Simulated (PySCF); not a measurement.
Gas-phase reaction: Al(CH3)2Cl + AlCl → 2 Al + t-C2H2Cl2 + 4 H

Energies from PySCF, thermal terms from the rigid-rotor harmonic-oscillator model, ideal gas at 1 bar. † marks an energy on the PBE0/def2-TZVP geometry and frequencies; other levels use their own. CCSD(T) freezes the core. 6-31G* has spherical d functions here. Open shells (unrestricted): Al (multiplicity 2), H (multiplicity 2); the rest are closed-shell singlets. Spin-orbit splitting is ignored; it lowers the true energy and changes the entropy of Al. B3LYP is the form with VWN-RPA correlation. Al(CH3)2Cl: computed as isolated molecules; such fragments, hydroxides, amides, oligomers or adducts are transient or little studied in the gas. CCSD(T) isn't extrapolated to the basis-set limit.

```
level                ΔH°(298 K), kJ
-------------------  --------------
B3LYP/6-31G*                    [?]
B3LYP/def2-TZVP†                [?]
CCSD(T)/def2-SVP†              1765
CCSD(T)/def2-TZVPP†             [?]
PBE/def2-TZVP†                 1765
PBE0/def2-SVP†                  [?]
LDA/def2-TZVP†                 1916
ωB97X-V/def2-TZVP†             1846
```

Question: Some entries are withheld; supply them.

Answer: 
- B3LYP/6-31G*, ΔH°(298 K), kJ: 1801
- B3LYP/def2-TZVP†, ΔH°(298 K), kJ: 1817
- CCSD(T)/def2-TZVPP†, ΔH°(298 K), kJ: 1818
- PBE0/def2-SVP†, ΔH°(298 K), kJ: 1800
